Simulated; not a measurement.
Program: an electronic-structure code.

The input (input.yaml):

```yaml
crystal:
  periodic: [false, false, false]
  atoms:
    - { symbol: Si, position_ang: [0.437127, 0.039185, -0.140163] }
    - { symbol: H, position_ang: [0.599159, -0.133497, 1.325857] }
    - { symbol: H, position_ang: [1.778342, 0.078618, -0.780065] }
    - { symbol: H, position_ang: [-0.275928, 1.311792, -0.418264] }
    - { symbol: H, position_ang: [-0.337277, -1.099682, -0.695685] }
    - { symbol: "N", position_ang: [-2.818454, -0.057483, 1.416382] }
    - { symbol: H, position_ang: [-2.747727, -0.705377, 0.633703] }
    - { symbol: H, position_ang: [-2.597411, 0.866719, 1.04985] }
    - { symbol: H, position_ang: [-2.07053, -0.300276, 2.063685] }
basis:
  gaussian: { orbitals: "6-31G*" }
hamiltonian:
  xc: b3lyp
  dispersion: d4
neb:
  order_check: false
  images: 7
  f_tol: 0.05
  max_iterations: 8
  optimiser: lbfgs
  climbing: immediate
  final_atoms:
    - { symbol: Si, position_ang: [-0.48365889, 0.14955274, -0.69640498] }
    - { symbol: H, position_ang: [-0.4375993, -0.4206534, 3.49947949] }
    - { symbol: H, position_ang: [0.83205421, -0.0681188, -0.01862202] }
    - { symbol: H, position_ang: [-0.44371755, 1.50588241, -1.30429296] }
    - { symbol: H, position_ang: [-0.60568302, -0.89022503, -1.75235859] }
    - { symbol: "N", position_ang: [-1.90160428, 0.06440056, 0.30046143] }
    - { symbol: H, position_ang: [-2.20477894, -0.8254082, 0.67705776] }
    - { symbol: H, position_ang: [-2.107653, 0.81471869, 0.9484152] }
    - { symbol: H, position_ang: [-0.68005823, -0.33014996, 2.80156467] }
  initial_path: idpp
  relax_end_points: true
```

Run as:

```bash
$ dft run input.yaml --threads 1 --pin off --max-ram 2048MiB --backend cpu --events-out ev --progress --plain --runs-dir out
```

**Question.** What happens when this is run?

**Answer.** The program refused the input.

```
Error: invalid value for `basis.gaussian`: such a run doesn't read neb.relax_end_points; remove what it names
```

The B3LYP-D4/6-31G* path search behind this (9 atoms in its input) lasted 0.02 s of wall time on one thread of AMD EPYC 9R45 (Zen 5). The host was shared with other jobs. The program was a development build.
